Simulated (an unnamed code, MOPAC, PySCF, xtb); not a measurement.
Dimer: C2H2 (SMILES C#C) (first 4 atoms) with C2H2 (SMILES C#C); geometry from B3LYP-D3(BJ)/def2-TZVP, rigid monomers moved along the line of their centres of mass till C2···H7 is 2.47 Å.
(charge 0, multiplicity 1):
```xyz
8

C      0.73750    -0.13074    -0.66725
C     -0.43466     0.09780    -0.75003
H      1.77856    -0.33369    -0.59543
H     -1.47549     0.30065    -0.82533
C     -0.09028     0.00908     2.74061
C     -0.17526     0.01762     3.93506
H     -0.01491     0.00135     1.67809
H     -0.25060     0.02490     4.99493
```

Monomers are frozen at their geometry in the pair; levels with a basis set take the counterpoise correction.

The state reached by PM6 isn't checked.

Codes used: the unnamed code with Gaussian orbitals; MOPAC for PM6 (differences of heats of formation); PySCF for the dispersion terms; xtb for the GFN methods. Values without a source in brackets are computed.

Problem. One of these levels gives -4.5 kJ/mol for the interaction energy. Which?
A. GFN-FF
B. B3LYP-D4/def2-TZVPPD
C. PBE0-D4/def2-TZVPPD
D. PM6

Solution. B, B3LYP-D4/def2-TZVPPD. The others give -3.1 (GFN-FF), -0.4 (PM6), -5.8 (PBE0-D4/def2-TZVPPD)
